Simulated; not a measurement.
C-H bond dissociation enthalpy at 298 K of organics with nitrogen, in kcal/mol, species as SMILES. Conventions: UHF or UKS for open shells; six Cartesian d functions in 6-31G* and its kin unless marked 5d; valence correlation only; no dispersion term unless named; spin-orbit terms left out; non-relativistic. CBS(X,Y): correlation extrapolated as X^-3; Hartree-Fock from the larger set. [CCSD(T)-MP2]/basis is that difference in the basis named. Ab initio and DFT rows: single points at B3LYP-D3(BJ) geometries, with unscaled harmonic terms from B3LYP/6-31G* at its own minima.

RI-MP2/CBS(cc-pVTZ,cc-pVQZ)+[CCSD(T)-MP2]/cc-pVTZ is a level with limits of its own, not a measurement.

The rows were drawn at random among computed neutral closed-shell members with both values; the withheld row is one of them. Species whose geometry shows other bonds than their SMILES are left out. No case is left out for the size of its miss. Left out are saddle points of the reference geometry, anions that the best level run finds unbound, excited spin states, species near biochemistry, 298 K rows of species without real B3LYP wavenumbers, cases with under five habitual levels, runs that failed or that the program found above a lower state of the same kind, table entries that another table contradicts, and a share of species set aside by lot. Sets whose x spans too little, or whose line has r² under 0.6, are not shown.

```tsv
case	PBE/6-31G* (x)	RI-MP2/CBS(cc-pVTZ,cc-pVQZ)+[CCSD(T)-MP2]/cc-pVTZ (y)
NC1CCC1, to NC1[CH]CC1 + H atom	97.4	102.1
CCN, to [CH2]CN + H atom	98.7	102.3
N(C)C, to [CH2]NC + H atom	89.7	93.2
C1CN1, to [CH]1CN1 + H atom	100.0	105.6
NC=O, to N[C]=O + H atom	90.0	94.6
```

Problem. Fit y = a + b·x by least squares, and use it to estimate the value at RI-MP2/CBS(cc-pVTZ,cc-pVQZ)+[CCSD(T)-MP2]/cc-pVTZ for C(C)N [ethanamine], to C[CH]N + H atom, where PBE/6-31G* gives 87.7 kcal/mol.

Solution. Means: x 95.160, y 99.560. Sums about the means: Sxx 97.412, Sxy 104.94. Slope b = Sxy/Sxx = 1.077, intercept a = mean y - b·mean x = -2.93; the rows scatter about the line by 0.70 (root mean square), r² = 0.98. A constant shift, the mean of y - x, would give 92.1 kcal/mol. Prediction for C(C)N [ethanamine], to C[CH]N + H atom: 91.5 kcal/mol. It lies outside the range of the table, so the fit extrapolates. The value at RI-MP2/CBS(cc-pVTZ,cc-pVQZ)+[CCSD(T)-MP2]/cc-pVTZ is 92.7 kcal/mol, so the fit misses by -1.2 kcal/mol, against -5.0 kcal/mol without it. The fit is meant for species like these alone.
